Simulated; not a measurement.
Input for the program: R-CCSD(T)/def2-SVPD on H2S (SMILES S).

Input:
```yaml
crystal:
  periodic: [false, false, false]
  atoms:
    - {symbol: S, position_ang: [-0.14422109, -0.46618844, -0.68130623]}
    - {symbol: H, position_ang: [-0.54897267, -1.74027228, -0.80640901]}
    - {symbol: H, position_ang: [-0.89930460, -0.27559249, 0.41601608]}
basis:
  gaussian:
    orbitals: def2-SVPD
magnetization: {spin_polarized: false}
correlation: {method: ccsd_t, electrons: outside_noble_gas}
scf: {lower_state_search: off}
```

Program output:

```
WARN dft: RAYON_NUM_THREADS=1 ignored (pool sized by the plan → 1); use --threads N
Functional definition: HF
these checks for a lower state are left out or cut short: stability, starts, cluster_reference, orbital_swaps, neighbouring_geometries, increment
integrals: 0.01 GiB planned
407 factors; integrals over basis functions are off by at most 1.2e-3 eV
mean field: 0.06 GiB planned
mean field evaluation 1: about -10845.2157 eV, gradient 1.1e1 eV
mean field evaluation 2: about -10845.2162 eV, gradient 1.1e1 eV
mean field evaluation 4: about -10845.7579 eV, gradient 1.1e0 eV
mean field evaluation 8: about -10845.7676 eV, gradient 4.0e-4 eV
mean field -10845.76762353 eV, -398.5746086392 hartree, gradient 1.8e-6 eV, S^2 0.000000; 0 other end points of the search recorded, 0 dependent functions left out
5 core orbitals not correlated
reference -10845.76762353 eV, -398.5746086392 hartree; 4, 4 occupied and 34, 34 virtual orbitals, 407 factors
second order -4.19058522 eV of doubles, -0.00000000 eV of singles
coupled cluster: 0.06 GiB planned
cycle   1  -4.65124305 eV  change   -4.6e-1 eV  update   4.7e-2
cycle   2  -4.79935020 eV  change   -1.5e-1 eV  update   1.5e-2
cycle   3  -4.80886260 eV  change   -9.5e-3 eV  update   3.6e-3
cycle   4  -4.80843308 eV  change    4.3e-4 eV  update   9.6e-4
cycle   5  -4.80809175 eV  change    3.4e-4 eV  update   2.6e-4
cycle   6  -4.80804820 eV  change    4.4e-5 eV  update   7.5e-5
cycle   7  -4.80805740 eV  change   -9.2e-6 eV  update   2.3e-5
cycle   8  -4.80805550 eV  change    1.9e-6 eV  update   6.4e-6
perturbative correction -0.12946735 eV, -0.0047578374 hartree
Total energy: -10850.70514638 eV, -398.7560592572 hartree
Checks for a lower state left out: stability, starts, cluster_reference, orbital_swaps, neighbouring_geometries, increment
```

The calculation finished and met its thresholds.

Cost: about 0.19 core-seconds (a rough figure).
